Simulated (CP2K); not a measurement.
**O2F (SMILES [O]OF) at UB3LYP/6-31G(d) (spherical functions)**

What is the energy change on altering one bond length of O2F at UB3LYP/6-31G* (spherical functions)? 

The results are computed with CP2K 2026.2.

6 further runs of the same task are left out: 6 that didn't finish.

### Step 1. The molecule

The species is O2F (3 atoms), meant as a doublet with charge 0. SMILES: `[O]OF`. The shape is that of a PBE0-D4/def2-TZVP optimisation.

Bond lengths: O1–O2 1.181 Å. A long bond or contact: O2–F3 1.573 Å.

### Step 2. The energy at UB3LYP/6-31G(d) (spherical functions)

mol.inp

```
&GLOBAL
    PROJECT mol
    RUN_TYPE ENERGY
    PRINT_LEVEL MEDIUM
&END

&FORCE_EVAL
    METHOD Quickstep
    &DFT
        BASIS_SET_FILE_NAME ./6_31gs.basis
        POTENTIAL_FILE_NAME POTENTIAL
        MULTIPLICITY 2
        UKS T
        &QS
            METHOD GAPW
            EPS_DEFAULT 1.0E-10
        &END
        &MGRID
            CUTOFF 280
            REL_CUTOFF 50
            NGRIDS 4
        &END
        &POISSON
            PERIODIC NONE
            POISSON_SOLVER MULTIPOLE
        &END
        &SCF
            SCF_GUESS ATOMIC
            EPS_SCF 1.0E-07
            MAX_SCF 150
            ADDED_MOS 5
            &DIAGONALIZATION
                ALGORITHM STANDARD
            &END
            &MIXING
                METHOD DIRECT_P_MIXING
                ALPHA 0.4
            &END
        &END
        &XC
            &XC_FUNCTIONAL
                &HYB_GGA_XC_B3LYP
                &END
            &END
            &HF
                FRACTION 0.2
                &SCREENING
                    EPS_SCHWARZ 1.0E-10
                &END
                &MEMORY
                    MAX_MEMORY 1050
                &END
            &END
        &END
        &PRINT
            &MOMENTS
                PERIODIC F
                REFERENCE COM
                MAX_MOMENT 1
            &END
            &MO ON
                ENERGIES T
                OCCUPATION_NUMBERS T
                NDIGITS 6
                &EACH
                    QS_SCF 0
                &END
                ADD_LAST NUMERIC
            &END
            &LOWDIN ON
            &END
            &HIRSHFELD OFF
            &END
        &END
    &END
    &SUBSYS
        &CELL
            ABC 9 7.8 8.1
            PERIODIC NONE
        &END
        &COORD
            O      0.933400    -0.295440     0.482240
            O      0.133270     0.497870     0.127930
            F     -1.066650    -0.202430    -0.610160
        &END
        &TOPOLOGY
            &CENTER_COORDINATES
            &END
        &END
        &KIND O
            BASIS_SET 6-31Gs
            POTENTIAL ALL
            LEBEDEV_GRID 194
            RADIAL_GRID 100
        &END
        &KIND F
            BASIS_SET 6-31Gs
            POTENTIAL ALL
            LEBEDEV_GRID 194
            RADIAL_GRID 100
        &END
    &END
&END
```

Launch:

```sh
$ OMP_NUM_THREADS=1 cp2k.psmp mol.inp > mol.out
```

The program printed:

```text
CP2K| version string:                                       CP2K version 2026.2
[...]
 GLOBAL| Method name                                                        CP2K
[...]
 GLOBAL| Run type                                                         ENERGY
[...]
 DFT| Spin unrestricted (spin-polarized) Kohn-Sham calculation               UKS
 DFT| Multiplicity                                                             2
[...]
 DFT| Charge                                                                   0
[...]
 FUNCTIONAL| HYB_GGA_XC_B3LYP:
[...]
 QS| Method:                                                                GAPW
[...]
 QS| Density cutoff [a.u.]:                                                140.0
[...]
 QS| Relative density cutoff [a.u.]:                                        25.0
[...]
                             - Atoms:                                          3
[...]
                             - Spherical basis functions:                     42
[...]
 Number of electrons:                                                         13
[...]
     1 P_Mix/Diag. 0.40E+00    1.3     0.18067047      -250.3989601994 -2.50E+02
[...]
    48 DIIS/Diag.  0.16E-06    0.8     0.00000007      -250.0492948262  5.22E-11
  *** SCF run converged in    48 steps ***
[...]
  Overlap energy of the core charge distribution:               0.00000000528821
  Self energy of the core charge distribution:               -250.38363014053527
  Core Hamiltonian energy:                                    -17.91326637622931
  Hartree energy:                                              38.54220620377483
  Exchange-correlation energy:                                 -8.55275455046164
  Hartree-Fock Exchange energy:                                -5.24947362621396
[...]
  Ideal and single determinant S**2 :                    0.750000       0.775244
[...]
                     Mulliken Population Analysis
 #  Atom  Element  Kind  Atomic population (alpha,beta) Net charge  Spin moment
       1     O        1         4.313548     3.662037     0.024414     0.651511
       2     O        1         4.122949     3.671009     0.206042     0.451940
       3     F        2         4.563502     4.666954    -0.230456    -0.103451
 # Total charge and spin       13.000000    12.000000     0.000000     1.000000
[...]
  Dipole moment [Debye]
    X=  0.1015704E+01 Y=  0.4917510E+00 Z=  0.6161146E+00  Total=      1.2857183
 ENERGY| Total FORCE_EVAL ( QS ) energy [hartree]           -250.049294826230664
[...]
```

It took 40 s on 1 thread of Arm Neoverse V2, shared host; peak memory 0.45 GiB.

### Step 3. The distorted shape at the same level

gas.inp

```
&GLOBAL
 PROJECT_NAME gas
 RUN_TYPE ENERGY
 PRINT_LEVEL MEDIUM
&END GLOBAL

&FORCE_EVAL
 METHOD QUICKSTEP
 &DFT
  BASIS_SET_FILE_NAME ./6_31gs.basis
  POTENTIAL_FILE_NAME POTENTIAL
  MULTIPLICITY 2
  UKS T
  ! Quickstep
  &QS
   METHOD GAPW
   EPS_DEFAULT 1.0E-10
  &END QS
  ! plane-wave cutoff in Ry
  &MGRID
   CUTOFF 280
   REL_CUTOFF 50
   NGRIDS 4
  &END MGRID
  ! isolated system
  &POISSON
   PERIODIC NONE
   POISSON_SOLVER MULTIPOLE
  &END POISSON
  ! self-consistent field
  &SCF
   SCF_GUESS ATOMIC
   EPS_SCF 1.0E-07
   MAX_SCF 150
   ADDED_MOS 10
   &DIAGONALIZATION
    ALGORITHM STANDARD
   &END DIAGONALIZATION
   &MIXING
    METHOD DIRECT_P_MIXING
    ALPHA 0.4
   &END MIXING
  &END SCF
  &XC
   &XC_FUNCTIONAL
    &HYB_GGA_XC_B3LYP
    &END HYB_GGA_XC_B3LYP
   &END XC_FUNCTIONAL
   ! exact exchange
   &HF
    FRACTION 0.2
    &SCREENING
     EPS_SCHWARZ 1.0E-10
    &END SCREENING
    &MEMORY
     MAX_MEMORY 1050
    &END MEMORY
   &END HF
  &END XC
  ! extra output
  &PRINT
   &MOMENTS
    PERIODIC F
    REFERENCE COM
    MAX_MOMENT 1
   &END MOMENTS
   &MO ON
    ENERGIES T
    OCCUPATION_NUMBERS T
    NDIGITS 6
    &EACH
     QS_SCF 0
    &END EACH
    ADD_LAST NUMERIC
   &END MO
   &LOWDIN ON
   &END LOWDIN
   &HIRSHFELD OFF
   &END HIRSHFELD
   &MO_MOLDEN ON
    NDIGITS 8
   &END MO_MOLDEN
  &END PRINT
 &END DFT
 &SUBSYS
  ! box in angstrom
  &CELL
   ABC 9.1 7.9 8.1
   PERIODIC NONE
  &END CELL
  &COORD
   O      5.610032     3.493849     4.622772
   O      4.689888     4.406151     4.215318
   F      3.489968     3.705851     3.477228
  &END COORD
  &KIND O
   BASIS_SET 6-31Gs
   POTENTIAL ALL
   LEBEDEV_GRID 194
   RADIAL_GRID 100
  &END KIND
  &KIND F
   BASIS_SET 6-31Gs
   POTENTIAL ALL
   LEBEDEV_GRID 194
   RADIAL_GRID 100
  &END KIND
 &END SUBSYS
&END FORCE_EVAL
```

Launch:

```sh
$ OMP_NUM_THREADS=1 cp2k.psmp gas.inp > gas.out
```

The program printed:

```text
CP2K| version string:                                       CP2K version 2026.2
[...]
 GLOBAL| Method name                                                        CP2K
[...]
 GLOBAL| Run type                                                         ENERGY
[...]
 DFT| Spin unrestricted (spin-polarized) Kohn-Sham calculation               UKS
 DFT| Multiplicity                                                             2
[...]
 DFT| Charge                                                                   0
[...]
 FUNCTIONAL| HYB_GGA_XC_B3LYP:
[...]
 QS| Method:                                                                GAPW
[...]
 QS| Density cutoff [a.u.]:                                                140.0
[...]
 QS| Relative density cutoff [a.u.]:                                        25.0
[...]
                             - Atoms:                                          3
[...]
                             - Spherical basis functions:                     42
[...]
 Number of electrons:                                                         13
[...]
     1 P_Mix/Diag. 0.40E+00    1.3     0.16192877      -250.0704095604 -2.50E+02
[...]
    37 DIIS/Diag.  0.20E-06    0.8     0.00000008      -250.0315475958 -1.36E-11
  *** SCF run converged in    37 steps ***
[...]
  Overlap energy of the core charge distribution:               0.00000000000575
  Self energy of the core charge distribution:               -250.38363014053527
  Core Hamiltonian energy:                                    -18.42173211587809
  Hartree energy:                                              38.92637307234872
  Exchange-correlation energy:                                 -8.46367095402259
  Hartree-Fock Exchange energy:                                -5.21811738601006
[...]
  Ideal and single determinant S**2 :                    0.750000       0.771773
[...]
                     Mulliken Population Analysis
 #  Atom  Element  Kind  Atomic population (alpha,beta) Net charge  Spin moment
       1     O        1         4.365253     3.637147    -0.002400     0.728106
       2     O        1         4.099553     3.733435     0.167013     0.366118
       3     F        2         4.535194     4.629419    -0.164613    -0.094225
 # Total charge and spin       13.000000    12.000000    -0.000000     1.000000
[...]
  Dipole moment [Debye]
    X=  0.5732237E+00 Y=  0.3489519E+00 Z=  0.3516651E+00  Total=      0.7576419
 ENERGY| Total FORCE_EVAL ( QS ) energy [hartree]           -250.031547595819518
[...]
```

Run time: 31 s. Hardware: 1 thread of Arm Neoverse V2, shared host; peak memory 0.45 GiB.

### Step 4. Summary of results

Level: UB3LYP/6-31G* (spherical functions).

| quantity | value |
| --- | --- |
| first shape: total energy | -250.04929 Eh |
| first shape: dipole moment | 1.29 D |
| first shape: HOMO energy (highest over α and β) | -8.77 eV |
| first shape: LUMO energy (lowest over α and β) | -4.06 eV |
| first shape: ⟨S²⟩ | 0.775 |
| distorted shape: total energy | -250.03155 Eh |
| distorted shape: dipole moment | 0.76 D |
| distorted shape: HOMO energy (highest over α and β) | -9.63 eV |
| distorted shape: LUMO energy (lowest over α and β) | -5.01 eV |
| distorted shape: ⟨S²⟩ | 0.772 |
| energy change with the O1–O2 bond stretched from 1.181 to 1.358 Å | 0.483 eV |

In words: With the O1–O2 bond stretched from 1.181 to 1.358 Å the energy rises by 0.48 eV (11.1 kcal/mol). The first shape isn't relaxed at this level, so the change isn't measured from a minimum.
